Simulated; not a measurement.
For 1T (CdI2-type) PdTe2, PBE (plane waves, PAW) gives:

```
Quantity                     Value
------------------  --------------
lattice constant a         4.102 Å
c axis length              5.210 Å
formation enthalpy  -0.328 eV/atom
```

### Question
What does PBE0 (PAW) give for the same quantities?

### Answer

- lattice constant a: 4.059 Å (falls by 1.0 %)
- lattice parameter c: 5.159 Å (shrinks by 1.0 %)
- formation enthalpy: -0.399 eV/atom (moves by -0.071 eV/atom)

Changes are worked out from the printed values.

Unless a cell is named, each level is at its own relaxed cell (PBE 25.30, PBE0 24.53 Å³/atom).

Levels without +SOC leave out spin–orbit coupling, which shifts energies and cells of such heavy elements.

Caveats: the cell comes from a level without a dispersion term, which matters for the spacing of layers, chains or molecules (PBE, PBE0). The program's density-functional and Hartree–Fock values are scalar-relativistic unless marked +SOC, with PAW data made under PBE.
